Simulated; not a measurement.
Input file for the program: SC-NEVPT2 on SA-CASSCF(2,2)/cc-pVDZ on C2H4 (SMILES C=C), 2S+1 = 3, a spin state set in the input, which need not be the lowest.

Input:
```yaml
crystal:
  periodic: [false, false, false]
  atoms:
    - {symbol: C, position_ang: [-0.66203009, -0.00497945, -0.01848744]}
    - {symbol: C, position_ang: [0.66203009, 0.00497945, 0.01848744]}
    - {symbol: H, position_ang: [-1.23918624, 0.91176517, -0.00780313]}
    - {symbol: H, position_ang: [-1.22384631, -0.93029085, -0.06097800]}
    - {symbol: H, position_ang: [1.23918624, -0.91176517, 0.00780313]}
    - {symbol: H, position_ang: [1.22384631, 0.93029085, 0.06097800]}
basis:
  gaussian:
    orbitals: cc-pVDZ
magnetization: {spin_polarized: false, initial_magnetization: 2}
correlation: {method: sc_nevpt2, electrons: outside_noble_gas, active_space: {window: {electrons: 2, orbitals: 2}, states: [{multiplicity: 1, weights: [1]}, {multiplicity: 3, weights: [1]}]}}
output: {orbitals: {seedname: ./end}}
```

The log:

```
WARN dft: RAYON_NUM_THREADS=1 ignored (pool sized by the plan → 1); use --threads N
Functional definition: HF
integrals: 0.01 GiB planned
898 factors; integrals over basis functions are off by at most 1.6e-7 eV
mean field: 0.10 GiB planned
mean field evaluation 1: about -2118.9956 eV, gradient 1.7e1 eV
mean field evaluation 2: about -2118.9959 eV, gradient 1.7e1 eV
mean field evaluation 4: about -2119.8659 eV, gradient 1.8e0 eV
mean field evaluation 8: about -2119.8754 eV, gradient 1.6e-6 eV
mean field -2119.87538503 eV, -77.9039834969 hartree, gradient 8.1e-7 eV, S^2 2.000000; 0 other end points of the search recorded, 0 dependent functions left out
reference -2119.87538503 eV, -77.9039834969 hartree; 9, 7 occupied and 39, 41 virtual orbitals, 898 factors
configuration interaction: 0.12 GiB planned
configuration interaction: 0.00 GiB planned
state -2124.23955569 eV, -78.0643638104 hartree
state -2124.23955569 eV, -78.0643638104 hartree; corrected -2131.18147896 eV, -78.3194747851 hartree
configuration interaction: 0.00 GiB planned
configuration interaction: 0.00 GiB planned
state -2119.82695486 eV, -77.9022037207 hartree
state -2119.82695486 eV, -77.9022037207 hartree; corrected -2126.36279104 eV, -78.1423912701 hartree
Total energy: -2128.77213500 eV, -78.2309330276 hartree
```

The run converged. The last total energy is the mean of the averaged states.

Cost: about 0.6 core-seconds (a rough figure).
